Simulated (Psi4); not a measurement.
# SiH3O (SMILES O[SiH2]): UPBE/def2-SVP (sweep point 4)

Aim: the vertical ionisation energy of SiH3O at UPBE/def2-SVP (sweep point 4), from 2 runs. 

Program for the calculation: Psi4 1.11.

4 further runs of the same task are left out: 4 set aside as unsound or not needed.

### Step 1. The system as given

The species is SiH3O (5 atoms), meant as a doublet with charge 0. As SMILES, `O[SiH2]`. The shape is that of a GFN2-xTB optimisation. This is one conformer, not always the lowest.

Bond lengths: O1–Si2 1.639 Å, O1–H3 0.952 Å, Si2–H4 1.458 Å, Si2–H5 1.448 Å. Angles: O1–Si2–H4 110.9°, O1–Si2–H5 101.7°, Si2–O1–H3 122.7°, H4–Si2–H5 117.6°.

### Step 2. A single-point energy at UPBE/def2-SVP (sweep point 4)

File job.inp:

```
memory 1.6 GB

molecule {
  0 2
  O      0.557310    -0.433760     0.798460
  Si     0.001930     0.341950    -0.533940
  H      0.725690    -1.370660     0.814800
  H     -1.244820    -0.253580    -1.000760
  H     -0.040110     1.716040    -0.078560
  units angstrom
  symmetry c1
}

set basis def2-SVP
set reference uks
set puream true
set scf_type pk
set dft_radial_points 50
set dft_spherical_points 194
set maxiter 150

e_tot, wfn = energy('pbe', return_wfn=True)
```

The run is started by

```console
$ psi4 job.inp job.out -n 1
```

job.out, cut to the lines that bear on the results:

```text
[...]
  Running in c1 symmetry.
[...]
  Nuclear repulsion =   58.013667488630723
[...]
  Multiplicity = 2
[...]
  Nalpha       = 13
  Nbeta        = 12
[...]
    Number of basis functions: 47
[...]
   @UKS iter   1:  -365.90143471454360   -1.14419e-01   1.49425e-02 DIIS/ADIIS
[...]
   @UKS iter   9:  -366.10111702462859   -3.46029e-09   3.86068e-07 DIIS
[...]
   @S^2 Observed:                7.512215692E-01
[...]
    Orbital Energies [Eh]
    ---------------------
    Alpha Occupied:
       1A    -65.412393     2A    -18.763285     3A     -5.067706
       4A     -3.484188     5A     -3.482677     6A     -3.479702
       7A     -0.910210     8A     -0.520793     9A     -0.410486
      10A     -0.339607    11A     -0.318335    12A     -0.278347
      13A     -0.159722
    Alpha Virtual:
      14A     -0.012332    15A      0.049116    16A      0.065870
      17A      0.086029    18A      0.155563    19A      0.280527
      20A      0.331026    21A      0.370824    22A      0.412769
      23A      0.423604    24A      0.468264    25A      0.482254
[...]
  @UKS Final Energy:  -366.10111702462859
   => Energetics <=
    Nuclear Repulsion Energy =             58.0136674886307233
    One-Electron Energy =                -621.6145938975751051
    Two-Electron Energy =                 227.8992897335776320
    DFT Exchange-Correlation Energy =     -30.3994803492618786
    Empirical Dispersion Energy =           0.0000000000000000
    VV10 Nonlocal Energy =                  0.0000000000000000
    Total Energy =                       -366.1011170246285928
[...]
 Multipole Moments:
 ------------------------------------------------------------------------------------
     Multipole            Electronic (a.u.)      Nuclear  (a.u.)        Total (a.u.)
 ------------------------------------------------------------------------------------
 L = 1.  Multiply by 2.5417464519 to convert [e a0] to [Debye]
 Dipole X            :          1.0245353           -1.0292716           -0.0047363
 Dipole Y            :         -0.4443203           -0.0729633           -0.5172836
 Dipole Z            :          0.0242707           -0.1087869           -0.0845162
 Magnitude           :                                                    0.5241639
[...]
```

Wall time 6.3 s (1 thread of AMD EPYC, shared host); peak memory 0.26 GiB.

### Step 3. The singlet cation, same level

File h3osi.inp:

```
memory 1.6 GB

molecule {
  1 1
  O      0.557310    -0.433760     0.798460
  Si     0.001930     0.341950    -0.533940
  H      0.725690    -1.370660     0.814800
  H     -1.244820    -0.253580    -1.000760
  H     -0.040110     1.716040    -0.078560
  symmetry c1
}

set puream true
set scf_type pk
set dft_radial_points 50
set dft_spherical_points 194

e, wfn = energy('pbe/def2-SVP', return_wfn=True)
```

The run is started by

```console
$ psi4 -i h3osi.inp -o h3osi.out -n 1
```

h3osi.out, cut to the lines that bear on the results:

```text
[...]
  Running in c1 symmetry.
[...]
  Nuclear repulsion =   58.013667488630723
[...]
  Multiplicity = 1
[...]
  Nalpha       = 12
  Nbeta        = 12
[...]
    Number of basis functions: 47
[...]
   @RKS iter   1:  -365.62392916376035    1.63086e-01   1.41339e-02 DIIS/ADIIS
[...]
   @RKS iter   9:  -365.80945545807162   -6.32735e-09   3.08153e-07 DIIS
[...]
    Orbital Energies [Eh]
    ---------------------
    Doubly Occupied:
       1A    -65.740236     2A    -19.047653     3A     -5.391272
       4A     -3.811621     5A     -3.804571     6A     -3.800511
       7A     -1.180528     8A     -0.790420     9A     -0.680150
      10A     -0.605457    11A     -0.586413    12A     -0.542758
[...]
  @RKS Final Energy:  -365.80945545807162
   => Energetics <=
    Nuclear Repulsion Energy =             58.0136674886307233
    One-Electron Energy =                -614.3138017738492636
    Two-Electron Energy =                 220.5713556827457751
    DFT Exchange-Correlation Energy =     -30.0806768555989024
    Empirical Dispersion Energy =           0.0000000000000000
    VV10 Nonlocal Energy =                  0.0000000000000000
    Total Energy =                       -365.8094554580716249
[...]
 Multipole Moments:
 ------------------------------------------------------------------------------------
     Multipole            Electronic (a.u.)      Nuclear  (a.u.)        Total (a.u.)
 ------------------------------------------------------------------------------------
 L = 1.  Multiply by 2.5417464519 to convert [e a0] to [Debye]
 Dipole X            :          0.9316721           -1.0292716           -0.0975995
 Dipole Y            :         -0.1392695           -0.0729633           -0.2122328
 Dipole Z            :         -0.9396295           -0.1087869           -1.0484164
 Magnitude           :                                                    1.0741254
[...]
```

It took 5.4 s on 1 thread of AMD EPYC, shared host; peak memory 0.26 GiB.

### Step 4. What came out

Level: UPBE/def2-SVP (sweep point 4).

| quantity | value |
| --- | --- |
| doublet SiH3O: total energy | -366.10112 Eh |
| doublet SiH3O: dipole moment | 1.33 D |
| doublet SiH3O: HOMO energy (highest over α and β) | -4.35 eV |
| doublet SiH3O: LUMO energy (lowest over α and β) | -2.66 eV |
| doublet SiH3O: ⟨S²⟩ | 0.751 |
| singlet cation: total energy | -365.80946 Eh |
| singlet cation: HOMO energy | -14.77 eV |
| singlet cation: LUMO energy | -11.37 eV |
| singlet cation: HOMO–LUMO gap | 3.40 eV |
| vertical ionisation energy (to the singlet cation) | 7.937 eV |

What this shows: Removing an electron at fixed nuclei costs 7.94 eV (183 kcal/mol). Only the singlet of the ionised species was computed; a triplet could lie lower.
